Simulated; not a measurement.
Ligand exchange: BH(CH3)F + SiH3(SH) → BH(CH3)(SH) + SiH3F

Species: BH(CH3)F, singlet; SiH3(SH) (sulfanylsilane), singlet; BH(CH3)(SH), singlet; SiH3F `F[SiH3]`, singlet. The partners trade F for SH: B–F and Si–SH bonds give way to B–SH and Si–F.

Shapes, held fixed at every level: PBE0-D4/def2-TZVP. Flexible molecules stand in one conformer, not always the lowest. Programs: an electronic-structure code. The zero-point and thermal change to 298 K, harmonic and unscaled (PBE0-D4/def2-TZVP), is +1.6 kJ/mol.

Problem. Estimate ΔH(298 K) of this reaction.

Solution. The highest level, CCSD(T)/CBS estimate, gives ΔH(298 K) = -19.4 kJ/mol; the levels span -19.4 to -6.0. The column of differences is taken from that level and isn't an error. No measured value is set beside it here. The CBS estimate extrapolates MP2 from def2-TZVPP and def2-QZVPP and adds CCSD(T) − MP2 in the triple-zeta set, cores frozen. Core time is wall time times threads, on shared x86 and Arm servers, and rough.

```csv
level,kind,ΔH(298 K) (kJ/mol),less CCSD(T)/CBS estimate,core time (sum over the molecules)
HF/def2-TZVPP,Hartree–Fock,-14.0,+5.4,–
PBE-D4/def2-TZVPP,GGA,-12.3,+7.1,14 s
B3LYP-D4/def2-TZVPP,global hybrid,-15.9,+3.5,16 s
BHLYP-D4/def2-TZVPP,global hybrid,-15.8,+3.6,12 s
wB97X-V/def2-TZVPP,range-separated hybrid,-14.4,+5.0,34 s
CCSD(T)/def2-SVP,coupled cluster or CI,-6.0,+13.4,6.3 s
CCSD/def2-TZVPP,coupled cluster or CI,-17.6,+1.8,–
CCSD(T)/CBS estimate,coupled cluster or CI,-19.4,0.0,3 min
```

Cost: 28 of the runs behind this (inputs of 5 to 8 atoms) took 0.25 to 62 s of wall time each (median 2.1 s), on 2 threads of AMD EPYC 7R13 (where recorded). For example: CCSD(T)/def2-SVP single point (4 runs), 0.25 to 1.3 s each; PBE0-D4/def2-TZVP vibrational analysis (4 runs), 7.5 to 62 s each. Each time covers all that its run computed. Some hosts were shared, and the program was a development build.
